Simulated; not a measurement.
Volume per atom (Å³)

A. Ti (hcp, P6₃/mmc)
B. V (bcc, Im-3m)
C. Cr (bcc, Im-3m), non-magnetic: the one-atom cell can't hold chromium's antiferromagnetic order

Computed with an electronic-structure code (plane waves, PAW), its PAW set soft_1. Each column's cells are at rest at that level. The structures are the rest points that the relaxations reached, not proven lowest.

```
cell    PBE  r2SCAN (own geometry)
----  -----  ---------------------
A     17.41                  17.33
B     13.49             (withheld)
C     11.56             (withheld)
```

Problem. Fill in the missing entries.

Solution. 
- B, r2SCAN (own geometry): 13.31
- C, r2SCAN (own geometry): 11.35

The program is a code for electronic structure.
